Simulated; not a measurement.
System: sum formula HBO₂Cl, net charge 0, doublet state. It need not be the lowest isomer of its formula. 
Geometry from a B3LYP-D3(BJ)/def2-TZVP optimisation:
SMILES: OB(Cl)[O]
```xyz
5

B      0.1109    -0.4929     0.1111
Cl    -0.2119     1.2279    -0.2560
O      1.3710    -0.6607     0.5449
O     -0.7843    -1.4896    -0.0267
H     -1.6466    -1.2079    -0.3490
```
Charge 0, spin multiplicity 2.


Property: enthalpy of formation at 298 K (from the atomisation energy, B3LYP-D3(BJ)/def2-TZVP harmonic zero-point and thermal terms from the program, and the atoms' enthalpies of formation in the G2/97 table, which holds older values for B and Si; no spin-orbit terms, and no core term in the frozen-core levels), in kcal/mol. Correlated levels leave the core frozen unless marked. Open shells are spin-unrestricted. No spin-orbit coupling. Non-relativistic. The coupled-cluster limit lacks core correlation, which all-electron functionals hold. CBS(X,Y): correlation extrapolated as X^-3; Hartree-Fock from the larger set. [CCSD(T)-MP2]/basis is that difference in the basis named.

| level | program | enthalpy of formation at 298 K (kcal/mol) |
|---|---|---|
| HF/STO-3G | unnamed code | -13.1 |
| HF/aug-cc-pV(T+d)Z | unnamed code | 3.9 |

Q: Predict the RI-MP2/CBS(aug-cc-pV(T+d)Z,aug-cc-pV(Q+d)Z)+[CCSD(T)-MP2]/aug-cc-pV(T+d)Z result.

A: -126.4 kcal/mol, so HF/aug-cc-pV(T+d)Z differs from it by 130.3 kcal/mol.
